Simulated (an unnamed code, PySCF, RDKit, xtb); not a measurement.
**CH3LiSi: from the formula to a structure**

Only the formula CH3LiSi is given. Aim: find the structure of lowest free energy at 298.15 K, then its properties.

The funnel: GFN2-xTB relaxations, single points with a density functional, relaxations at B3LYP/6-31G*, harmonic vibrations, and a last energy at a higher level. All values are calculated.

6 further runs of the same task are left out: 6 set aside as unsound or not needed.

## 1. Drawing up candidates

A program enumerates the bonding patterns with one Lewis structure each (two rings at most, one unusual centre or charged pair), with their diastereomers. O–O, O–halogen and N–halogen bonds and N–N–N chains are not drawn. That gives 13 candidates.

```
label              SMILES     spin
 c148      [Li][CH2][SiH]  triplet
 c532           [Li][Si]C  triplet
 c609         [Li][SiH]=C  singlet
 c646     [Li][CH]=[SiH2]  singlet
 c683      [Li][SiH2][CH]  singlet
 c710      [Li][CH2][SiH]  singlet
 c764  [Li-]1[CH2][SiH+]1  singlet
 c825       [LiH-][Si+]=C  singlet
 c857       [Li][C][SiH3]  singlet
 c927  [Li-]1[CH+][SiH2]1  singlet
 c933       [Li][C][SiH3]  triplet
 c946           [Li][Si]C  singlet
 c966      [Li][SiH2][CH]  triplet
```

Candidates are built by distance geometry, with a force field where one applies, in up to four conformers (letters a to d). 16 starts with atoms placed at random are added, to find patterns that the rules miss.

## 2. First filter: tight binding

All 29 starts are relaxed the same way. One of them, c609a (enumerated, embedded by distance geometry and UFF), in full:

File start.xyz:

```xyz
6
c609a
C     -0.881764     1.128154    -0.640900
Li    -1.748931    -2.324110    -0.324994
Si    -2.002659     0.078461     0.053608
H     -3.074397     0.581721     0.872002
H     -1.029201     2.173799    -0.419194
H     -0.064602     0.734119    -1.214353
```

Run with:

```console
xtb start.xyz --gfn 2 --opt
```

The program printed, shortened:

```text
* xtb version 6.7.1
[...]
          :  # basis functions                  21          :
[...]
          :  # electrons                        12          :
[...]
          :  Hamiltonian                  GFN2-xTB          :
[...]
          :  net charge                          0          :
          :  unpaired electrons                  0          :
[...]
   *** convergence criteria satisfied after 14 iterations ***
[...]
   *** GEOMETRY OPTIMIZATION CONVERGED AFTER 22 ITERATIONS ***
[...]
   *** convergence criteria satisfied after 3 iterations ***
[...]
         ::                     SUMMARY                     ::
         :::::::::::::::::::::::::::::::::::::::::::::::::::::
         :: total energy              -5.569197277807 Eh    ::
         :: gradient norm              0.000494464342 Eh/a0 ::
         :: HOMO-LUMO gap              2.157160468711 eV    ::
         ::.................................................::
         :: SCC energy                -5.647568249694 Eh    ::
         :: -> isotropic ES            0.026948450373 Eh    ::
         :: -> anisotropic ES          0.006759798621 Eh    ::
         :: -> anisotropic XC         -0.006542340567 Eh    ::
         :: -> dispersion             -0.002799998966 Eh    ::
         :: repulsion energy           0.078370971887 Eh    ::
         :: add. restraining           0.000000000000 Eh    ::
         :: total charge               0.000000000000 e     ::
         :::::::::::::::::::::::::::::::::::::::::::::::::::::
[...]
         6        2.0000           -0.2795983              -7.6083 (HOMO)
         7                         -0.2003242              -5.4511 (LUMO)
[...]
     #   Z          covCN         q      C6AA      α(0)
     1   6          3.001    -0.282    35.767     9.810
     2   3          1.147     0.259    39.890    19.135
     3  14          2.631     0.206   188.753    30.166
     4   1          0.911    -0.124     6.487     3.984
     5   1          0.926    -0.009     3.217     2.805
     6   1          0.970    -0.051     4.103     3.166
[...]
     #   Z sym  total        # sym  WBO       # sym  WBO       # sym  WBO
 ---------------------------------------------------------------------------
     1   6      3.878 --     3      1.718     5      0.980     6      0.928
                             2      0.223
     2   3      1.208 --     3      0.834     1      0.223
     3  14      3.442 --     1      1.718     4      0.883     2      0.834
     4   1      0.985 --     3      0.883
     5   1      1.000 --     1      0.980
     6   1      0.997 --     1      0.928
 ---------------------------------------------------------------------------
[...]
molecular dipole:
                 x           y           z       tot (Debye)
 q only:       -0.112      -1.657      -0.071
   full:        0.769      -2.097      -0.722       5.966
molecular quadrupole (traceless):
[...]
          | TOTAL ENERGY               -5.569197277807 Eh   |
          | GRADIENT NORM               0.000494464342 Eh/α |
          | HOMO-LUMO GAP               2.157160468711 eV   |
           -------------------------------------------------
[...]
```

## 3. The minima found

28 of the 29 relaxations converged; 15 ended on a minimum already found. 13 distinct structures remain:

```
label             start             SMILES after     spin  energy (kcal/mol)           note
 c935            random       [LiH]1[CH2][Si]1 ‡  singlet                0.0               
c825a             drawn         [LiH][Si][CH2] ‡  singlet                1.4               
c764a  drawn and random              [Li][SiH]=C  singlet               21.9  bonds changed
c946a             drawn                [Li][Si]C  singlet               25.2               
c927a             drawn          [Li][CH]=[SiH2]  singlet               30.6  bonds changed
 c541            random       [LiH]1[CH][SiH]1 ‡  singlet               35.1               
 c960            random       [LiH]1[CH][SiH]1 ‡  singlet               35.1               
c532a             drawn                [Li][Si]C  triplet               39.2               
 c852            random  [H][H].[Li]1[CH][Si]1 ‡  singlet               65.0  loosely bound
c148a             drawn       [Li]1[CH2][SiH]1 ‡  triplet               67.9  bonds changed
c857a             drawn            [Li][C][SiH3]  singlet               81.0               
c933a             drawn            [Li][C][SiH3]  triplet               82.7               
c966a             drawn           [Li][SiH2][CH]  triplet               90.6
```

‡ marks the bonded skeleton alone, with all bonds drawn single: no Lewis structure was assigned that passes a check against the bond lengths.

GFN2-xTB has no spin polarisation, so it can't rank spin states and is rough for open shells.

## 4. Second filter: single points

A choice of the minima (the low ones first, few conformers of a pattern, up to a cap) and the lowest that fell apart get a single point at r2SCAN-D4/def2-SVP on the tight-binding geometry, and one at HF/STO-3G for comparison. The lowest singlets are also tried as triplets at the same geometry (label ending in t). The first, c935:

File input.yaml:

```yaml
crystal:
  periodic: [false, false, false]
  atoms:
    - {symbol: C, position_ang: [0.656943, 0.231166, -0.739360]}
    - {symbol: Li, position_ang: [-0.856650, -0.914978, 0.587543]}
    - {symbol: Si, position_ang: [1.679786, -0.599674, 0.423175]}
    - {symbol: H, position_ang: [0.258540, -0.289743, -1.600587]}
    - {symbol: H, position_ang: [-1.386339, -1.799293, 1.563362]}
    - {symbol: H, position_ang: [0.625810, 1.305193, -0.839193]}
basis:
  gaussian:
    orbitals: def2-SVP
hamiltonian:
  xc: r2scan
  dispersion: d4
scf:
  lower_state_search: "off"
```

Run with:

```console
dft run input.yaml --threads 1 --pin off --max-ram 2610MiB --events-out events.jsonl --progress --plain --runs-dir runs
```

The program printed, shortened:

```text
Warning: RAYON_NUM_THREADS=1 ignored (pool sized by the plan → 1); use --threads N
Functional definition: r2SCAN
  name "r2SCAN"
[...]
664 factors; their error is unknown
[...]
mean field -9159.38494629 eV, -336.6011883219 hartree, gradient 2.9e-6 eV, S^2 0.000000; 0 other end points of the search recorded, 0 dependent functions left out
reference -9159.38496696 eV, -336.6011890816 hartree; 13, 13 occupied and 43, 43 virtual orbitals, 664 factors
Total energy: -9159.40822026 eV, -336.6020436249 hartree
Checks for a lower state left out: stability, starts, cluster_reference, orbital_swaps, neighbouring_geometries, increment
```

Run time: 1.5 s. Hardware: 1 thread of Arm Neoverse V2, shared host.

Relative energies in kcal/mol, each column from its lowest structure that stays in one piece:

```
 label              SMILES     spin  GFN2-xTB  HF/STO-3G  r2SCAN-D4/def2-SVP
 c764a         [Li][SiH]=C  singlet      21.9       36.8                 0.0
 c532a           [Li][Si]C  triplet      39.2        0.0                 2.3
 c946a           [Li][Si]C  singlet      25.2       16.6                24.6
 c825a    [LiH][Si][CH2] ‡  singlet       1.4       55.9                40.6
  c935  [LiH]1[CH2][Si]1 ‡  singlet       0.0       32.6                44.8
c764at         [Li][SiH]=C  triplet         –          –                55.8
c825at    [LiH][Si][CH2] ‡  triplet         –          –                79.9
```

‡ marks the bonded skeleton alone, with all bonds drawn single: no Lewis structure was assigned that passes a check against the bond lengths.

## 5. Refinement at B3LYP/6-31G*

3 candidates are relaxed at B3LYP/6-31G* (chosen among the lowest in one piece, with other spins of them). The first, c764a:

File input.yaml:

```yaml
crystal:
  periodic: [false, false, false]
  atoms:
    - {symbol: C, position_ang: [-1.470969, 0.498090, 0.411548]}
    - {symbol: Li, position_ang: [-1.119966, -1.713813, -1.097996]}
    - {symbol: Si, position_ang: [-1.540912, 0.638778, -1.354953]}
    - {symbol: H, position_ang: [-1.596004, 1.295683, 1.128279]}
    - {symbol: H, position_ang: [-1.283704, -0.477229, 0.878042]}
    - {symbol: H, position_ang: [-1.804923, 2.067300, -1.677071]}
basis:
  gaussian: {orbitals: 6-31G_st_-spherical.json}
hamiltonian: {xc: {name: B3LYP}}
scf: {lower_state_search: off}
relax: {f_tol: 0.003}
```

The basis set 6-31G* is read from a file made from the Basis Set Exchange's data (not shown).

Run with:

```console
dft run input.yaml --threads 1 --pin off --max-ram 2610MiB --events-out events.jsonl --progress --plain --runs-dir runs
```

The program printed, shortened:

```text
Warning: RAYON_NUM_THREADS=1 ignored (pool sized by the plan → 1); use --threads N
[...]
Functional definition: B3LYP
  name "B3LYP"
[...]
593 factors; integrals over basis functions are off by at most 6.8e-4 eV
[...]
mean field -9166.49490253 eV, -336.8624743945 hartree, gradient 2.5e-6 eV, S^2 0.000000; 0 other end points of the search recorded, 0 dependent functions left out
[...]
reference -9166.49513493 eV, -336.8624829352 hartree; 13, 13 occupied and 39, 39 virtual orbitals, 593 factors
relax step   1: F+E_penalty+E_count = -9166.49490253 eV  Δ(F+E_penalty+E_count) = +0.000e0 eV  max|allowed force component| = 8.928e-1 eV/Å  Δτ_max = 0.0000 Å  (14 SCF iters, accepted)
[...]
relax step   6: F+E_penalty+E_count = -9166.64947554 eV  Δ(F+E_penalty+E_count) = -2.577e-2 eV  max|allowed force component| = 4.334e-1 eV/Å  Δτ_max = 0.0975 Å  (18 SCF iters, accepted)
[...]
relax step  20: F+E_penalty+E_count = -9166.76779242 eV  Δ(F+E_penalty+E_count) = -1.123e-5 eV  max|allowed force component| = 2.890e-3 eV/Å  Δτ_max = 0.0019 Å  (13 SCF iters, accepted)
Total energy: -9166.76803355 eV, -336.8725117743 hartree
Atom 0 at    -1.531551     0.346957     0.290406 Å, force     0.000881    -0.002123     0.002729 eV/Å
Atom 1 at    -0.590983    -1.243186    -0.786280 Å, force     0.000039     0.001246     0.001039 eV/Å
Atom 2 at    -2.076867     0.609005    -1.396767 Å, force    -0.001943     0.000004    -0.002890 eV/Å
Atom 3 at    -1.115696     1.094907     0.968533 Å, force     0.000518     0.000330    -0.001236 eV/Å
Atom 4 at    -1.870772    -0.543666     0.849063 Å, force    -0.000238    -0.000150    -0.000070 eV/Å
Atom 5 at    -1.630608     2.044793    -1.637106 Å, force     0.000743     0.000692     0.000428 eV/Å
Dipole moment:     0.685838    -0.911564     0.211388 e Å
Checks for a lower state left out: stability, starts, cluster_reference, orbital_swaps, neighbouring_geometries, increment
```

Run time: 31 s. Hardware: 1 thread of Arm Neoverse V2, shared host.

Energy change by step (eV): 0.0000, -0.0534, -0.1156, -0.1288, -0.0768, -0.1546, -0.1800, -0.2113, -0.2247, -0.2263, -0.1156, -0.2652, -0.2483, -0.2723, -0.2700, -0.2728, -0.2729, -0.2729, -0.2729, -0.2729.

After the run. Bond lengths: C1–Li2 2.138 Å, C1–Si3 1.792 Å, Li2–Si3 2.452 Å, C1–H4 1.092 Å, C1–H5 1.105 Å, Si3–H6 1.523 Å. Angles: C1–Li2–Si3 45.3°, Li2–C1–Si3 76.6°, C1–Si3–Li2 58.0°, Li2–C1–H4 130.9°, Li2–C1–H5 77.9°, Si3–C1–H4 126.9°, Si3–C1–H5 120.0°, C1–Si3–H6 101.4°, Li2–Si3–H6 125.0°, H4–C1–H5 110.8°.

## 6. After refinement

```
label     spin  r2SCAN-D4/def2-SVP (kcal/mol)  B3LYP/6-31G*, relaxed (kcal/mol)  time                              note
c764a  singlet                            0.0                               0.0  31 s  rearranged to [Li]1[CH2][SiH]1 ‡
c532a  triplet                            2.3                               9.6  29 s                                  
c946a  singlet                           24.6                              17.1  25 s
```

‡ marks the bonded skeleton alone, with all bonds drawn single: no Lewis structure was assigned that passes a check against the bond lengths.

c764a: Bond lengths: C1–Li2 2.138 Å, C1–Si3 1.792 Å, Li2–Si3 2.452 Å, C1–H4 1.092 Å, C1–H5 1.105 Å, Si3–H6 1.523 Å. Angles: C1–Li2–Si3 45.3°, Li2–C1–Si3 76.6°, C1–Si3–Li2 58.0°, Li2–C1–H4 130.9°, Li2–C1–H5 77.9°, Si3–C1–H4 126.9°, Si3–C1–H5 120.0°, C1–Si3–H6 101.4°, Li2–Si3–H6 125.0°, H4–C1–H5 110.8°.

c532a: Bond lengths: C1–Si3 1.931 Å, Li2–Si3 2.353 Å, C1–H4 1.097 Å, C1–H5 1.097 Å, C1–H6 1.097 Å. Angles: C1–Si3–Li2 143.3°, Si3–C1–H4 110.7°, Si3–C1–H5 111.4°, Si3–C1–H6 111.4°, H4–C1–H5 107.6°, H4–C1–H6 107.6°, H5–C1–H6 107.9°.

c946a: Bond lengths: C1–Si3 1.942 Å, Li2–Si3 2.631 Å, C1–H4 1.097 Å, C1–H5 1.106 Å, C1–H6 1.095 Å. Angles: C1–Si3–Li2 102.7°, Si3–C1–H4 112.7°, Si3–C1–H5 104.7°, Si3–C1–H6 117.0°, H4–C1–H5 106.7°, H4–C1–H6 109.0°, H5–C1–H6 106.0°.

## 7. Harmonic analysis of the finalists

The lowest few in one piece go on as finalists. Harmonic vibrations at B3LYP/6-31G* test each finalist and give the zero-point energy and the thermal terms. The first, c764a:

File input.yaml:

```yaml
basis:
  gaussian: {orbitals: 6-31G_st_-spherical.json}
crystal:
  periodic: [false, false, false]
  atoms:
    - {symbol: C, position_ang: [-1.531551, 0.346957, 0.290406]}
    - {symbol: Li, position_ang: [-0.590983, -1.243186, -0.786280]}
    - {symbol: Si, position_ang: [-2.076867, 0.609005, -1.396767]}
    - {symbol: H, position_ang: [-1.115696, 1.094907, 0.968533]}
    - {symbol: H, position_ang: [-1.870772, -0.543666, 0.849063]}
    - {symbol: H, position_ang: [-1.630608, 2.044793, -1.637106]}
phonons: {}
scf: {lower_state_search: "off"}
hamiltonian: {xc: {name: B3LYP}}
```

The basis set 6-31G* is read from a file made from the Basis Set Exchange's data (not shown).

Run with:

```console
dft run input.yaml --threads 1 --pin off --max-ram 2610MiB --events-out events.jsonl --progress --plain --runs-dir runs
```

The program printed, shortened:

```text
Warning: RAYON_NUM_THREADS=1 ignored (pool sized by the plan → 1); use --threads N
Functional definition: B3LYP
  name "B3LYP"
[...]
592 factors; integrals over basis functions are off by at most 5.2e-4 eV
[...]
mean field -9166.76779313 eV, -336.8725029391 hartree, gradient 3.4e-6 eV, S^2 0.000000; 0 other end points of the search recorded, 0 dependent functions left out
[...]
reference -9166.76803377 eV, -336.8725117826 hartree; 13, 13 occupied and 39, 39 virtual orbitals, 592 factors
[...]
592 factors; integrals over basis functions are off by at most 5.2e-4 eV
mean field -9166.76774867 eV, -336.8725013053 hartree, gradient 1.6e-6 eV, S^2 0.000000; 0 other end points of the search recorded, 0 dependent functions left out
[...]
reference -9166.76798931 eV, -336.8725101486 hartree; 13, 13 occupied and 39, 39 virtual orbitals, 592 factors
[...]
592 factors; integrals over basis functions are off by at most 5.2e-4 eV
[...]
reference -9166.76802568 eV, -336.8725114852 hartree; 13, 13 occupied and 39, 39 virtual orbitals, 592 factors
Total energy: -9166.76803377 eV, -336.8725117826 hartree
Atom 0 at    -1.531551     0.346957     0.290406 Å, force     0.000881    -0.002148     0.002785 eV/Å
Atom 1 at    -0.590983    -1.243186    -0.786280 Å, force     0.000033     0.001270     0.001046 eV/Å
Atom 2 at    -2.076867     0.609005    -1.396767 Å, force    -0.001930     0.000009    -0.002878 eV/Å
Atom 3 at    -1.115696     1.094907     0.968533 Å, force     0.000531     0.000325    -0.001253 eV/Å
Atom 4 at    -1.870772    -0.543666     0.849063 Å, force    -0.000248    -0.000141    -0.000109 eV/Å
Atom 5 at    -1.630608     2.044793    -1.637106 Å, force     0.000734     0.000685     0.000409 eV/Å
Dipole moment:     0.685839    -0.911566     0.211390 e Å
Vibrations: 184.60 277.96 492.20 586.22 765.73 784.96 835.96 886.98 1440.92 2050.72 2992.64 3148.13 cm⁻¹, zero-point energy 0.895601 eV
Checks for a lower state left out: stability, starts, cluster_reference, orbital_swaps, neighbouring_geometries, increment
```

It took 35 s on 1 thread of Arm Neoverse V2, shared host.

## 8. Zero-point energy and free-energy terms

At 298.15 K and 1 atm, ideal gas, rigid rotor and harmonic oscillator:

```
label              SMILES     spin  point group  lowest mode (cm⁻¹)  zero-point (kcal/mol)  G − E (kcal/mol)
c764a  [Li]1[CH2][SiH]1 ‡  singlet           C1                 185                   20.7               4.0
c532a           [Li][Si]C  triplet           Cs                  33                   23.2               5.0
c946a           [Li][Si]C  singlet           C1                 110                   22.9               5.5
```

Chiral structures get −RT ln 2 for their mirror image.

‡ marks the bonded skeleton alone, with all bonds drawn single: no Lewis structure was assigned that passes a check against the bond lengths.

## 9. The final energy

Each finalist gets a single point at CCSD(T)/def2-TZVPP.

c764a, CCSD(T)/def2-TZVPP:

input.yaml: that of step 7 with these lines changed.

```diff
@@ -1,3 +1 @@
-basis:
-  gaussian: {orbitals: 6-31G_st_-spherical.json}
 crystal:
@@ -11,4 +9,9 @@
     - {symbol: H, position_ang: [-1.630608, 2.044793, -1.637106]}
-phonons: {}
-scf: {lower_state_search: "off"}
-hamiltonian: {xc: {name: B3LYP}}
+basis:
+  gaussian:
+    orbitals: def2-TZVPP
+magnetization:
+  spin_polarized: false
+correlation:
+  method: ccsd_t
+  frozen_orbitals: {C: 1, Si: 5, H: 0, Li: 0}
```

Run with:

```console
dft run input.yaml --threads 1 --pin off --max-ram 2610MiB --events-out events.jsonl --progress --plain --runs-dir runs
```

The program printed, shortened:

```text
Warning: RAYON_NUM_THREADS=1 ignored (pool sized by the plan → 1); use --threads N
Functional definition: HF
  name "HF"
[...]
810 factors; integrals over basis functions are off by at most 1.0e-3 eV
[...]
mean field -9141.82015085 eV, -335.9556939954 hartree, gradient 1.3e-6 eV, S^2 0.000000; 0 other end points of the search recorded, 0 dependent functions left out; unrestricted orbitals would lower it
6 core orbitals not correlated: weight in the atoms' cores, before any rotation towards them, 1.000 or more for the frozen orbitals, at most 0.000 for the correlated occupied ones
reference -9141.82015085 eV, -335.9556939954 hartree; 7, 7 occupied and 121, 121 virtual orbitals, 810 factors
second order -9.11126250 eV of doubles, -0.00000000 eV of singles
cycle   1  -9.62101783 eV  change   -5.1e-1 eV  update   8.0e-2
[...]
cycle  11  -9.97418034 eV  change   -8.9e-6 eV  update   1.1e-5
perturbative correction -0.45095490 eV, -0.0165722870 hartree
Total energy: -9152.24528609 eV, -336.3388106491 hartree
```

Run time: 9.6 s. Hardware: 1 thread of Arm Neoverse V2, shared host; peak memory 0.67 GiB.

## 10. c532a at CCSD(T)/def2-TZVPP

File input.yaml:

```yaml
crystal:
  periodic: [false, false, false]
  atoms:
    - {symbol: C, position_ang: [-1.277648, 1.102802, 0.012133]}
    - {symbol: Li, position_ang: [-2.424532, -2.546378, -1.372867]}
    - {symbol: Si, position_ang: [-1.191172, -0.601650, -0.890347]}
    - {symbol: H, position_ang: [-0.332995, 1.649570, -0.098828]}
    - {symbol: H, position_ang: [-2.076337, 1.732709, -0.398825]}
    - {symbol: H, position_ang: [-1.464909, 0.977641, 1.085842]}
basis:
  gaussian: {orbitals: def2-TZVPP}
total_charge: 0
magnetization: {spin_polarized: true, initial_magnetization: 2}
correlation: {method: ccsd_t, frozen_orbitals: {C: 1, Si: 5, H: 0, Li: 0}}
scf: {omitted_lower_state_checks: [cluster_reference]}
```

Run with:

```console
dft run input.yaml --threads 1 --pin off --max-ram 2610MiB --events-out events.jsonl --progress --plain --runs-dir runs
```

The program printed, shortened:

```text
Warning: RAYON_NUM_THREADS=1 ignored (pool sized by the plan → 1); use --threads N
Functional definition: HF
  name "HF"
[...]
805 factors; integrals over basis functions are off by at most 1.1e-3 eV
[...]
mean field -9142.17322207 eV, -335.9686691235 hartree, gradient 1.4e-6 eV, S^2 2.043505; 2 other end points of the search recorded, 0 dependent functions left out
6 core orbitals not correlated: weight in the atoms' cores, before any rotation towards them, 1.000 or more for the frozen orbitals, at most 0.000 for the correlated occupied ones
reference -9142.17322207 eV, -335.9686691235 hartree; 8, 6 occupied and 120, 122 virtual orbitals, 805 factors
second order -8.22037456 eV of doubles, -0.00000000 eV of singles
cycle   1  -8.88430861 eV  change   -6.6e-1 eV  update   7.2e-2
[...]
cycle  12  -9.20596617 eV  change   -8.8e-7 eV  update   1.5e-5
perturbative correction -0.34393883 eV, -0.0126395190 hartree
Total energy: -9151.72312707 eV, -336.3196216591 hartree
Checks for a lower state left out: cluster_reference
```

Wall time 35 s (1 thread of Arm Neoverse V2, shared host); peak memory 1.5 GiB.

For c764a, c946a the log finds that unrestricted Hartree-Fock orbitals lie lower, a sign to watch the closed-shell reference there.

[end of part 1 of 2]
